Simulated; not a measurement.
fcc Al

All values below come from RPBE (plane waves, PAW).

Run with plane-wave cutoff 500 eV, 24×24×1 k mesh (along the axes of the cell as run), Fermi–Dirac smearing 0.1 eV, scalar-relativistic PAW data made under PBE.

Cell: relaxed at this level.

| Quantity | Value |
|---|---|
| surface energy of the (111) face | 0.74 J/m² |
| work function of the (111) face | 3.97 eV |

Note: the PAW data were made under another functional than the one run.

The slab of 6 atoms is relaxed and unreconstructed.

The computed numbers hold no vibrational or temperature effects.

It cost about 110 core-seconds (a rough figure) of CPU time.
